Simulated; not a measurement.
A nudged elastic band was laid between two geometries of FH3Si + H3P (9 atoms, charge 0, multiplicity 1).

These are results of RKS PBE-D4/def2-SVP, not measurements.

- movable images: 9
- climbing image: yes
- spring: 5.0 eV/Å²
- optimiser: quadratic models (default)
- start path: through a guess of the saddle point
- force threshold: 0.05 eV/Å
- iteration limit: 60
- end points: relaxed

Initial state:

```xyz
9
Properties=species:S:1:pos:R:3
Si 0.348 -0.137 -0.066
H 0.556 -0.004 1.414
F 1.817 -0.178 -0.794
H -0.411 1.044 -0.598
H -0.374 -1.413 -0.383
P -3.203 -0.068 1.609
H -2.939 -0.140 0.194
H -2.405 -1.237 1.880
H -2.090 0.821 1.835
```

Final state:

```xyz
9
Properties=species:S:1:pos:R:3
Si -0.579 -0.286 -0.512
H 0.221 0.709 2.677
F 0.728 0.150 0.392
H -0.632 0.602 -1.724
H -0.372 -1.716 -0.930
P -2.450 0.074 0.722
H -3.249 -0.502 -0.336
H -2.332 -1.186 1.412
H -0.037 0.843 3.389
```

**Question.** Which bonds break or form, and what moves?

**Answer.** Bonds broken: Si1–H2, P6–H9. Bonds formed: Si1–P6, H2–H9. FH3Si + H3P becomes FH4PSi + H2.

**Question.** Give the energies along the band, and the barrier.

**Answer.** It converged. The highest image is number 5 of 0 to 10, 193.9 kJ/mol above the first end and 196.4 kJ/mol above the last; the last end lies 2.5 kJ/mol below the first. The profile has 3 maxima (images 2, 5, 9) with wells between them (images 3, 8): this band takes more than one step, which may be the mechanism or a detour left from its start path. A structure lower than the last end lies on the path between it and the top, so the climb from that side starts below the end, which may itself be a saddle point or a shallow side well. Neighbouring images differ by up to 1.9 eV, so the band resolves the path poorly. A vibrational analysis at the climbing image gives one clearly imaginary mode, 959i cm⁻¹: a first-order saddle point. The orbitals stay closed-shell, which can raise the energy where a bond breaks towards radicals; this wasn't checked here.

```tsv
image	path coordinate (Å)	energy (kJ/mol)	Si1–H2 (Å)	P6–H9 (Å)	Si1–P6 (Å)
0	0.00	0.0	1.50	1.44	3.93
1	1.36	0.9	1.50	1.44	4.01
2	2.72	3.3	1.50	1.44	4.07
3	4.08	1.8	1.50	1.44	3.79
4	5.44	14.6	1.51	1.45	3.27
5	6.80	193.9	1.75	1.97	2.53
6	8.19	46.1	2.67	2.63	2.30
7	9.58	-4.5	3.26	3.66	2.26
8	10.97	-4.9	3.65	4.58	2.27
9	12.36	2.6	3.65	4.26	2.29
10	13.75	-2.5	3.44	3.68	2.27
```

**Question.** What is the geometry of the highest image?

**Answer.** 
```xyz
9
Properties=species:S:1:pos:R:3
Si -0.213 0.047 -0.075
H 0.066 -0.514 1.563
F 1.446 -0.050 -0.098
H -0.419 1.522 -0.163
H -0.557 -1.006 -1.077
P -2.660 -0.068 0.568
H -2.775 -1.394 1.124
H -2.690 0.572 1.861
H -0.900 -0.421 1.387
```

Run time: 7.8 min on 1 thread of Arm Neoverse V1, on a shared host, peak memory 0.14 GiB.
